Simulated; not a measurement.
# One elementary step

Start structure (C$_{3}$H$_{7}$F, singlet), relaxed at PBE0-D4/def2-TZVP:

| atom | x (Å) | y (Å) | z (Å) |
| --- | --- | --- | --- |
| F1 | -1.7395 | 0.0720 | -0.3414 |
| C2 | -0.3727 | -0.2078 | -0.3895 |
| H3 | -0.2278 | -0.8519 | -1.2649 |
| C4 | 0.0016 | -0.9505 | 0.8683 |
| C5 | 0.3693 | 1.0919 | -0.5735 |
| H6 | 1.4407 | 0.9053 | -0.6771 |
| H7 | 0.0211 | 1.6089 | -1.4690 |
| H8 | 0.2133 | 1.7440 | 0.2892 |
| H9 | -0.1606 | -0.3190 | 1.7450 |
| H10 | -0.6004 | -1.8544 | 0.9734 |
| H11 | 1.0549 | -1.2386 | 0.8394 |

The step: C₃H₇F (CC(C)F) → C₃H₆ (C=CC) + HF; bonds formed: F1–H8; bonds broken: F1–C2, C5–H8. Computed with an electronic-structure code (basis: def2-TZVPP and def2-QZVPP); correlated methods freeze the cores. Extrapolation: Hartree–Fock as exp(−7.88 √X), correlation as X^−2.97. Energies below are by CCSD(T) at an estimated basis limit (MP2 extrapolated from triple and quadruple zeta, plus CCSD(T) − MP2 in triple zeta).

Task: What are the electronic barrier and the energy of the step, from the start structure to the end structure? (To be estimated.)

Result: Computed: Barrier 254.2 kJ/mol; step energy 50.7 kJ/mol (uphill); reverse barrier, their difference, 203.4 kJ/mol. Barrier and step energy count from the start structure, the reverse barrier from the end structure.

The saddle point: One imaginary mode of 1657i cm⁻¹.
```json
{"pair": "F1–H8", "start (Å)": "2.65", "saddle (Å)": "1.31", "end (Å)": "0.94"}
{"pair": "F1–C2", "start (Å)": "1.40", "saddle (Å)": "1.96", "end (Å)": "3.05"}
{"pair": "C5–H8", "start (Å)": "1.09", "saddle (Å)": "1.30", "end (Å)": "2.13"}
```

Zero-point energy (harmonic, PBE0-D4): ZPE is 251.8 kJ/mol at the start and 233.0 kJ/mol at the saddle, so the barrier goes from 254.2 to 235.4 kJ/mol.

First-order rate constant out of the start structure at 898 K by transition-state theory, with harmonic vibrational free energies alone and no tunnelling: ΔA‡ = 234.5 kJ/mol, so k = (kB T/h) exp(−ΔA‡/kB T) ≈ 10^0 s⁻¹ (an order of magnitude at best: rotation, the number of equivalent paths and anharmonicity are left out).

No T1 diagnostic of these runs exceeds 0.019.

For scale, one of the runs: CCSD(T)/def2-TZVPP, 222 basis functions, launched by `dft run in.yaml --threads 4 --pin off --events-out ev --progress --plain --max-ram 9574MiB`. Time: 23 s of wall clock on 4 CPU threads of an Intel Xeon 6975P-C; the host was shared. Peak host memory: 4.2 GiB.
